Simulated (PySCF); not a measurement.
# One shape, several levels: doublet HO2

Wanted: a comparison of 6 runs (UB3LYP/6-31G*, U-wB97M-V/def2-TZVPPD, U-wB97X/def2-TZVPPD, UB2PLYP/def2-TZVPPD, UBHLYP/def2-TZVPPD, UM06-2X/def2-TZVPPD) of doublet HO2. The job is set up through a Python script.

The results are computed with PySCF 2.14.0.

4 further runs of the same task are left out: 4 set aside as unsound or not needed.

### Step 1. The system as given

The species is HO2 (3 atoms), meant as a doublet with charge 0. As SMILES of the parent species, `[O-]O`. The shape is that of a PBE0-D4/def2-TZVPD optimisation. That shape belongs to the parent species and isn't relaxed for this state.

Bond lengths: O1–O2 1.479 Å, O2–H3 0.961 Å. Angles: O1–O2–H3 100.1°.

### Step 2. The energy at UB3LYP/6-31G(d) (spherical functions) (run 1)

File job.py:

```python
from pyscf import gto, dft

mol = gto.Mole()
mol.atom = [
    ('O', (-0.357760, 1.025590, -0.080830)),
    ('O', (-0.242260, -0.445880, -0.180750)),
    ('H', (0.600030, -0.579720, 0.261570)),
]
mol.basis = '6-31g*'
mol.charge = 0
mol.spin = 1
mol.verbose = 3
mol.max_memory = 1860
mol.build()

ks = dft.UKS(mol, xc='b3lyp')
ks.conv_tol = 1e-10
ks.grids.level = 5
ks.kernel()
if not ks.converged:
    ks = ks.newton().run(ks.mo_coeff, ks.mo_occ)

e_final = ks.e_tot
print(f'total energy: {e_final:.8f} hartree')
```

Run with:

```console
$ OMP_NUM_THREADS=1 python job.py
```

What it wrote:

```text
WARN: HOMO -0.311554939838368 >= LUMO -0.311554939838369

converged SCF energy = -150.883355798589  <S^2> = 0.75327154  2S+1 = 2.0032689
total energy: -150.88335580 hartree
```

Run time: 4.8 s. Hardware: 1 thread of Arm Neoverse V1, shared host; peak memory 0.21 GiB.

### Step 3. The energy at U-wB97M-V/def2-TZVPPD (run 2)

File run.py:

```python
from pyscf import gto, dft

mol = gto.M(
    atom='''
O   -0.357760   1.025590  -0.080830
O   -0.242260  -0.445880  -0.180750
H    0.600030  -0.579720   0.261570
''',
    spin=1,
    max_memory=1860,
    verbose=4,
    basis='def2-tzvppd',
    charge=0,
)

mf = dft.UKS(mol)
mf.xc = 'wb97m-v'
mf.grids.level = 5
mf.nlcgrids.level = 1
mf.conv_tol = 1e-10
mf.kernel()
if not mf.converged:
    mf = mf.newton().run(mf.mo_coeff, mf.mo_occ)

e_tot = mf.e_tot
print('E(%s) = %.9f' % ('WB97M-V', e_tot))
```

Run with:

```console
$ OMP_NUM_THREADS=1 python run.py
```

What it wrote:

```text
PySCF version 2.14.0

[... 62 lines left out ...]
WARN: HOMO -0.31618138926845 >= LUMO -0.316181389268452
[... 62 lines left out ...]
converged SCF energy = -150.917734976579  <S^2> = 0.75520084  2S+1 = 2.0051941
E(WB97M-V) = -150.917734977
```

Run time: 62 s. Hardware: 1 thread of Arm Neoverse V1, shared host; peak memory 0.54 GiB.

### Step 4. A single-point energy at U-wB97X/def2-TZVPPD (run 3)

File run.py:

```python
from pyscf import gto, dft

mol = gto.M(
    atom='''
O       -0.357760       1.025590      -0.080830
O       -0.242260      -0.445880      -0.180750
H        0.600030      -0.579720       0.261570
''',
    spin=1,
    basis='def2-tzvppd',
    verbose=3,
    max_memory=1860,
)

mf = dft.UKS(mol, xc='wb97x')
mf.grids.level = 5
mf.conv_tol = 1e-10
mf.kernel()
if not mf.converged:
    mf = mf.newton().run(mf.mo_coeff, mf.mo_occ)

e_tot = mf.e_tot
print('E = %.10f Eh' % e_tot)
```

Run with:

```console
$ OMP_NUM_THREADS=1 python run.py
```

What it wrote:

```text
converged SCF energy = -150.919780046047  <S^2> = 0.75581424  2S+1 = 2.0058058
E = -150.9197800460 Eh
```

Run time: 26 s. Hardware: 1 thread of Arm Neoverse V1, shared host; peak memory 0.48 GiB.

Runs 4 to 5 aren't shown in full; the table further down has their settings and results.

### Step 5. A single-point energy at UM06-2X/def2-TZVPPD (run 6)

File calc.py:

```python
from pyscf import gto, dft

mol = gto.Mole()
mol.atom = 'O -0.357760 1.025590 -0.080830; O -0.242260 -0.445880 -0.180750; H 0.600030 -0.579720 0.261570'
mol.charge = 0
mol.max_memory = 1860
mol.spin = 1
mol.basis = 'def2-tzvppd'
mol.verbose = 3
mol.build()

ks = dft.UKS(mol)
ks.xc = 'm06-2x'
ks.grids.level = 5
ks.conv_tol = 1e-10
ks.kernel()
if not ks.converged:
    ks = ks.newton().run(ks.mo_coeff, ks.mo_occ)

e_tot = ks.e_tot
print('E(%s) = %.9f' % ('M06-2X', e_tot))
```

Run with:

```console
$ OMP_NUM_THREADS=1 python calc.py
```

What it wrote:

```text
WARN: HOMO -0.316018049319123 >= LUMO -0.316018049319124

converged SCF energy = -150.89215324316  <S^2> = 0.757415  2S+1 = 2.0074013
E(M06-2X) = -150.892153243
```

Run time: 55 s. Hardware: 1 thread of Arm Neoverse V1, shared host; peak memory 0.55 GiB.

### Step 6. All runs side by side

```tsv
run	level	nlc grid	frozen core orbitals	energy (Eh)	dipole moment (D)	HOMO energy (eV)	LUMO energy (eV)	wall time
1	UB3LYP/6-31G* (spherical functions)	–	–	-150.883356	2.10	-8.03	-3.85	4.8 s
2	U-wB97M-V/def2-TZVPPD	1	–	-150.917735	1.95	-11.46	-1.64	62 s
3	U-wB97X/def2-TZVPPD	–	–	-150.919780	1.96	-11.50	-1.54	26 s
4	UB2PLYP/def2-TZVPPD	–	2	-150.867974	1.86	-10.97	-1.67	23 s
5	UBHLYP/def2-TZVPPD	–	–	-150.881241	1.88	-10.99	-2.22	20 s
6	UM06-2X/def2-TZVPPD	–	–	-150.892153	1.92	-10.77	-2.74	55 s
```

### Step 7. Outcome

| quantity | value |
| --- | --- |
| run 6: total energy | -150.89215 Eh |
| run 6: dipole moment | 1.92 D |
| run 6: HOMO energy (highest over α and β) | -10.77 eV |
| run 6: LUMO energy (lowest over α and β) | -2.74 eV |
| run 6: ⟨S²⟩ | 0.757 |

**Reading.** The dipole moment (its size) runs from 1.86 D (UB2PLYP/def2-TZVPPD) to 2.10 D (UB3LYP/6-31G*). The two ends differ in method and basis. A double hybrid's value is that of its SCF part. Totals of different functionals can't be ranked against each other. All runs together took 3.2 min, the longest 62 s.
